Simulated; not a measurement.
The gradient vanishes at this geometry of CH2.

```xyz
3

C     -0.0018     0.2957    -0.0150
H     -1.0010    -0.1545    -0.0074
H      1.0026    -0.1412     0.0224
```
Charge 0, spin multiplicity 3.

Is this stationary point a minimum or a saddle point for frozen-core full CI/cc-pVDZ, unrestricted? Give the evidence from the Hessian.

Minimum. Modes (cm⁻¹): 1125, 3135, 3361. No other multiplicity that converged ends lower. Full CI is exact only within this basis and frozen core, and gives the lowest state of the symmetry of its starting determinant.
